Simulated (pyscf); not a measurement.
Elementary routes open to `[NH2][GaH2]` + `[CH2]=[CH2]` in the gas phase (singlet surface):
A. `[CH3][CH2][GaH][NH2]` (Ga–H broken; C–Ga, C–H formed)
B. `[NH]=[GaH]` + `[CH3][CH3]` (H–N, Ga–H broken; C–H, C–H formed)

Optimised with ωB97X-D3(BJ)/def2-SVP in PySCF.

Question: Rank the routes by free-energy barrier at 1200 K, lowest first, for ωB97M-D3(BJ)/def2-TZVP energies (ideal gas, 1 atm, RRHO with modes under 100 cm⁻¹ raised to 100, one conformer, R ln 2 for chiral ones without a mode under 150 cm⁻¹).

Answer: A (2.70 eV), B (4.25 eV)

Route A is the fastest of these, ahead of the next by 1.55 eV. The most stable products are those of A (ΔG = +0.57 eV), so kinetics and thermodynamics agree. At 298 K A is still the fastest. A: On the reactant side the descent ends in a complex, 0.30 eV under the separated species and 0.94 eV under the saddle at ωB97X-D3(BJ)/def2-TZVP. Only these routes are compared; each barrier is that of the saddle found, and lower ones may exist. Elements up to Kr have no core potential and no relativistic terms here.
